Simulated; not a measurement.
Compare A (`C=C(C=N)OC`) with its isomer B (`CC1=NCCO1`).

Computed with an electronic-structure code on PBE0-D4/def2-TZVP structures; ΔE is electronic, products minus reactants. CCSD(T)/CBS is the MP2 limit (def2-TZVPP, def2-QZVPP) plus CCSD(T) − MP2 in def2-TZVPP, frozen cores. Functionals use def2-TZVPP. B3LYP here is the variant with VWN-RPA as its local correlation; programs differ in this. One conformer a species, not always the lowest.

Q: Which isomer does CCSD(T)/CBS put lower? Give the gap. (Best estimate.)

A: The calculation gave: B, by 125.5 kJ/mol.

Q: Give E(B) − E(A) in kJ/mol with B3LYP, ωB97M-V, B3LYP-D4, r2SCAN-D4, CCSD/def2-TZVPP, CCSD(T)/def2-TZVPP, BLYP-D4. (Best estimate.)

A: Computed: B3LYP -115.2, ωB97M-V -131.4, B3LYP-D4 -114.8, r2SCAN-D4 -132.1, CCSD/def2-TZVPP -127.3, CCSD(T)/def2-TZVPP -125.4, BLYP-D4 -102.9. None reverses the order clearly.

Q: Does the order hold for the free energy at 298.15 K (harmonic terms from PBE0-D4)? (Best estimate.)

A: Computed: Yes: G(B) − G(A) = -116.2 kJ/mol, for one conformer each. Modes under 60 cm⁻¹, often nearly free rotors, make the harmonic entropy too high.

Largest T1 diagnostic: 0.013.

From BLYP to BHLYP (50 % exact exchange), in def2-TZVPP and without D4, E(B) − E(A) moves by −23.1 kJ/mol. Leaving LDA and LC-ωPBE aside and taking each functional with its dispersion term where it has one, the values, not all of them listed here, spread over 45.9 kJ/mol, from PBE-QIDH to BLYP-D4. LDA lies −23.1 kJ/mol from PBE without D4.

Wall-clock times of runs on species here (13 atoms): BLYP-D4/def2-TZVPP single point (2 runs), 2.4 s each; B3LYP-D4/def2-TZVPP single point (2 runs), 5.5 to 6 s each; PBE0-D4/def2-TZVP relaxation (2 runs), 22 to 50 s each; CCSD(T)/def2-TZVPP single point (2 runs), 5 to 6.1 min each. They ran on 4 threads of Arm Neoverse V1. The hosts were shared, so the times are rough. The program was a development build.
